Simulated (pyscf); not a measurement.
HS–Cu (SMILES [SH][Cu]) + SiH₄ (SMILES [SiH4]) → CuH (SMILES [CuH]) + H₃Si–SH (SMILES [SiH3]S), a four-centre exchange (singlet surface; Cu–S, H–Si broken, Cu–H, S–Si formed). Optimised with ωB97X-D3(BJ)/def2-SVP in PySCF. Energies in kcal/mol from the separated reactants.

Small-basis levels: PySCF, no dispersion term, spherical d functions. 

Task: In single points MP2/6-31G*+LANL2DZ puts the saddle at 22.1 kcal/mol and the reaction energy at +16.4 kcal/mol. Should these be trusted to within a few kcal/mol? Compare with ωB97M-D3(BJ)/def2-TZVP.

Result: ωB97M-D3(BJ)/def2-TZVP gives ΔE‡ = 4.3 kcal/mol and ΔE = +9.8 kcal/mol. MP2/6-31G*+LANL2DZ lies 17.8 kcal/mol over it in the barrier and 6.6 kcal/mol over it in the reaction energy, so on this step it does not hold to within 3.0 kcal/mol. ωB97M-D3(BJ)/def2-TZVP has limits of its own. On the reactant side the descent ends in an adduct with a Cu–Si, Cu–H contact, 23.2 kcal/mol under the separated species and 22.0 kcal/mol under the saddle at ωB97X-D3(BJ)/def2-TZVP. On the product side the descent ends in an adduct with a Cu–S contact, 28.7 kcal/mol under the separated products and 16.4 kcal/mol under the saddle at ωB97X-D3(BJ)/def2-TZVP. At ωB97M-D3(BJ) the saddle lies under the separated products, which points to a path from their complex (located at ωB97X-D3(BJ) alone), and parting the products costs more than the saddle. What is counted as formed (Cu–H) is already present as a longer contact in the reactant adduct; forming that adduct is a step of its own. What is counted as broken (Cu–S) persists as a longer contact in the product adduct; parting that adduct is a step of its own. At ωB97X-D3(BJ)/def2-TZVP the barrier from the zero used here is -1.2 kcal/mol. One saddle was located; it need not be the lowest between these sides.
